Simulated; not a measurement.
## Band gap of K3Sb (P6₃/mmc, No. 194) at several levels of theory

No measured value is used here.

| level (code) | value (eV) | cell (Å³/atom) |
|---|---|---|
| LDA | 0.34 | 42.02 |
| PBEsol | 0.43 | 41.83 |
| r²SCAN+SOC | 0.73 (direct) | 42.02 |
| r²SCAN+rVV10 | 0.79 | 42.02 |
| PBE0 | 1.52 | 42.95 |

Computed values are for a static lattice. Spin–orbit coupling is included only where a level's name says +SOC; with heavier elements it mostly lowers gaps and can invert bands.  PBEsol, r²SCAN+rVV10, PBE0: the gap is read on the k mesh or supercell of the run alone and can be too large. Values are at the measured cell; PBEsol at the level's own equilibrium cell; r²SCAN+rVV10 at the level's own relaxed cell; PBE0 at the r²SCAN cell. Cutoffs and k meshes differ between the levels. The program's density-functional and Hartree–Fock values are scalar-relativistic unless marked +SOC, with PAW data made under PBE.

The program is a first-principles code.
